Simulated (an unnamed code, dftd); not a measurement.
Reaction: CH6Si (SMILES C[SiH3]) → CH5Si (SMILES C[SiH2], doublet) + H (doublet) (the H-Si bond breaks)
Each species at its own B3LYP-D3(BJ)/def2-TZVP minimum (unnamed code).

Quantity: bond dissociation energy (enthalpy at 298 K, B3LYP-D3(BJ) rigid-rotor harmonic-oscillator terms), in kJ/mol. Open shells are spin-unrestricted; no spin-orbit coupling. Correlated methods leave the cores frozen. Rows without X2C or -DK are non-relativistic. CBS(X,Y): correlation extrapolated as X^-3, Hartree-Fock from the larger set (Q,5: extrapolated as (X+1)exp(-9√X)). A bracket is a step between two methods taken in the basis named. Functionals run without relativity, which enters their misses. '+ core + X2C': CCSD(T) terms for core correlation (cc-pwCVTZ, 1s frozen past Ne) and scalar relativity (cc-pVTZ-DK). For partners of very few electrons the exact lower level stands in for a higher one.

Compared with CCSD(T)/CBS(cc-pV(Q+d)Z,cc-pV(5+d)Z) + [CCSDT(Q) - CCSD(T)]/cc-pV(D+d)Z + core + X2C (unnamed code): 388.0 kJ/mol.

Costs are rough ratios of core time, to one figure, on one kind of shared machine, summed over the single points of the molecules; atoms, geometries and frequencies are left out. The first row took roughly 8 core seconds; short runs hold start-up time.

| level | program | cost relative to the first row | difference (kJ/mol) |
|---|---|---|---|
| PBE-D3(BJ)/def2-TZVPD | unnamed code + dftd3 | 1 | -24.7 |
| PBE-D4/def2-TZVPD | unnamed code + dftd4 | 1 | -25.0 |
| r2SCAN-D4/def2-TZVPD | unnamed code + dftd4 | 2 | -20.2 |
| wB97M-V/def2-TZVPD | unnamed code | 3 | 1.9 |
| wB97X-V/def2-TZVPD | unnamed code | 3 | 0.4 |
| CCSDT(Q)/cc-pV(D+d)Z | unnamed code | 40 | -18.3 |

The dearest row costs roughly 40 times the first. Costs within a factor of two don't rank. The table holds for this case alone.
